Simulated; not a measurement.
Bond length: B3LYP/6-31G* against CCSD(T) for 16 species with O–H bonds (Å; each level at its own relaxed geometries; where no basis is named, def2-TZVP; correlated levels with the program's default frozen cores; DFT functionals carry a dispersion term only where D3 is named; B3LYP without a tag has the VWN-RPA local term).

| species | quantity | B3LYP/6-31G* |
|---|---|---|
| CH(OH), singlet | mean O–H bond | 0.976 |
| Li(OH), singlet | mean O–H bond | 0.958 |
| water, singlet | mean O–H bond | 0.969 |
| SiH(OH), singlet | mean O–H bond | 0.970 |
| [H3O2]+, singlet | mean O–H bond | 0.992 |
| [GeHO]+, singlet | mean O–H bond | 0.972 |
| hydronium, singlet | mean O–H bond | 0.988 |
| hydrogen peroxide, singlet | mean O–H bond | 0.974 |
| [H3OSi]+, singlet | mean O–H bond | 0.975 |
| BH2(OH), singlet | mean O–H bond | 0.969 |
| K(OH), singlet | mean O–H bond | 0.965 |
| [AlH(OH)]+, singlet | mean O–H bond | 0.961 |
| [CH3O]+, singlet | mean O–H bond | 0.989 |
| methanol, singlet | mean O–H bond | 0.969 |
| [HOSi]+, singlet | mean O–H bond | 0.971 |
| [BH(OH)]+, singlet | mean O–H bond | 0.973 |

Question: In which direction, and by how much, should these B3LYP/6-31G* values differ from CCSD(T)?

Answer: Over these rows B3LYP/6-31G* lies above CCSD(T) in 16 and below it in 0. Mean signed difference +0.005 Å (median +0.005), mean absolute 0.005 Å. Range: +0.003 ([BH(OH)]+, singlet) to +0.007 (Li(OH), singlet); nearest: [BH(OH)]+, singlet.

```csv
species,quantity,B3LYP/6-31G*,CCSD(T),B3LYP/6-31G* − CCSD(T)
"CH(OH), singlet",mean O–H bond,0.976,0.971,+0.005
"Li(OH), singlet",mean O–H bond,0.958,0.952,+0.007
"water, singlet",mean O–H bond,0.969,0.963,+0.006
"SiH(OH), singlet",mean O–H bond,0.970,0.965,+0.005
"[H3O2]+, singlet",mean O–H bond,0.992,0.987,+0.005
"[GeHO]+, singlet",mean O–H bond,0.972,0.968,+0.005
"hydronium, singlet",mean O–H bond,0.988,0.981,+0.007
"hydrogen peroxide, singlet",mean O–H bond,0.974,0.969,+0.005
"[H3OSi]+, singlet",mean O–H bond,0.975,0.970,+0.005
"BH2(OH), singlet",mean O–H bond,0.969,0.965,+0.004
"K(OH), singlet",mean O–H bond,0.965,0.959,+0.007
"[AlH(OH)]+, singlet",mean O–H bond,0.961,0.957,+0.004
"[CH3O]+, singlet",mean O–H bond,0.989,0.985,+0.004
"methanol, singlet",mean O–H bond,0.969,0.963,+0.005
"[HOSi]+, singlet",mean O–H bond,0.971,0.967,+0.004
"[BH(OH)]+, singlet",mean O–H bond,0.973,0.969,+0.003
```

CCSD(T) is a level with limits of its own, so these are differences from it and not errors. Atoms up to krypton are treated without relativity. How the rows were picked: each rests on the lowest structure that CCSD(T) found for a species, here main-group singlets alone whose bonds of this kind lie within 0.06 Å of each other, and only if it has the bonds drawn (isomer and cluster sets apart). 17 such values of this class stand on points that pass the checks (modes over 15 cm⁻¹, clear bonding, no singlet with degenerate open orbitals and, where defined, T1 under 0.022 for singlets or 0.03 for open shells and <S²> within 0.1 of the pure value); d metals and atoms beyond krypton are not taken. For 16 of them B3LYP/6-31G* reaches like points (same bonds, angles within 12°, torsions within 30°, angle sums at three-coordinate atoms within 8°) that pass too; the other 1 are left out, so the spread may be understated. All of them are shown. Differences are taken before rounding.

CH(OH), singlet, SiH(OH), singlet: The log notes that the restricted HF determinant, a minimum among restricted ones, is lowered by spin polarisation, as is common in HF with low-lying triplets, stretched bonds or diradicals.
